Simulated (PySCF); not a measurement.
## Isopropyl cation C3H7⁺ (SMILES C[CH+]C, charge +1, singlet): values from several kinds of calculation

```
quantity                         value                    level  conditions
--------------------------  ----------  -----------------------  ----------
highest occupied level       -15.17 eV    PBE/def2-TZVPD, PySCF         [1]
highest occupied level       -16.70 eV   PBE0/def2-TZVPD, PySCF         [1]
highest occupied level       -19.26 eV  ωB97X/def2-TZVPD, PySCF         [2]
mean static polarisability  36.5 bohr³    PBE/def2-TZVPD, PySCF         [1]
mean static polarisability  35.3 bohr³   PBE0/def2-TZVPD, PySCF         [1]
mean static polarisability  34.1 bohr³  ωB97X/def2-TZVPD, PySCF         [2]
orbital gap                    4.88 eV    PBE/def2-TZVPD, PySCF         [1]
orbital gap                    7.47 eV   PBE0/def2-TZVPD, PySCF         [1]
orbital gap                   12.46 eV  ωB97X/def2-TZVPD, PySCF         [2]
```

[1] gas phase, geometry PBE-D3(BJ)/def2-TZVP. [2] gas phase, geometry PBE0-D3(BJ)/def2-TZVP.

Each value carries the errors of the level beside it; levels differ from row to row.
